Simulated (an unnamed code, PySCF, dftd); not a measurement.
Species: CF$_{4}$, charge 0, singlet. CF4 (SMILES FC(F)(F)F).
B3LYP-D3(BJ)/def2-TZVP minimum from the unnamed code:
```xyz
5

C      0.0000     0.0000     0.0000
F      0.7629     0.7657     0.7682
F     -0.7843    -0.7493     0.7628
F     -0.7467     0.7653    -0.7843
F      0.7680    -0.7817    -0.7466
```
Charge 0, spin multiplicity 1.

Wanted: enthalpy of formation at 298 K (by atomisation, with ideal-gas terms from PySCF's Hessian at B3LYP-D3(BJ)/def2-TZVP and the atoms' measured values of the G2/97 table; no spin-orbit terms), in kcal/mol. UHF or UKS for unpaired electrons; spin-orbit terms are left out. Cores are frozen in correlated methods. Rows without X2C or -DK are non-relativistic. The Monte Carlo rows (phaseless AFQMC, CISD trial, step 0.005/hartree) carry one-sigma bars that omit the constraint's bias. Outlying blocks are dropped, and bars are widened where a walk drifts. Over all cases where full CI ran beside it in this data, AFQMC minus full CI had a median of +0.1 mEh and passed +0.4 mEh in a tenth of the cases. CBS(X,Y): correlation extrapolated as X^-3, Hartree-Fock from the larger set (Q,5: extrapolated as (X+1)exp(-9√X)). A bracket is a step between two methods taken in the basis named. The functionals are non-relativistic, so their misses hold any scalar relativity. Double hybrids freeze cores in their MP2 part. '+ core + X2C': CCSD(T) terms for core correlation (cc-pwCVTZ) and scalar relativity (cc-pVTZ-DK).

Measured: -223.1 kcal/mol, -933.4 kJ/mol (Active Thermochemical Tables 1.112 (ions: stationary electron), as tabulated in the package chemicals); atomic spin-orbit terms, which the calculations lack, would raise the computed values.

Part of the highest level's miss comes from the atomic spin-orbit terms left out.

Rank these levels by their absolute error against that value, smallest first: B2GP-PLYP-D3(BJ)/def2-TZVPD (unnamed code + dftd3); CCSD(T)/CBS(cc-pVQZ,cc-pV5Z) + [CCSDT(Q) - CCSD(T)]/cc-pVDZ + core + X2C (unnamed code); CCSDT(Q)/cc-pVDZ (unnamed code); MP2/cc-pVDZ (unnamed code); CCSD/cc-pVDZ (unnamed code).

CCSD(T)/CBS(cc-pVQZ,cc-pV5Z) + [CCSDT(Q) - CCSD(T)]/cc-pVDZ + core + X2C (-226.1 kcal/mol, error -3.0), B2GP-PLYP-D3(BJ)/def2-TZVPD (-217.1 kcal/mol, error 6.0), MP2/cc-pVDZ (-207.0 kcal/mol, error 16.1), CCSDT(Q)/cc-pVDZ (-180.6 kcal/mol, error 42.5), CCSD/cc-pVDZ (-172.0 kcal/mol, error 51.1)
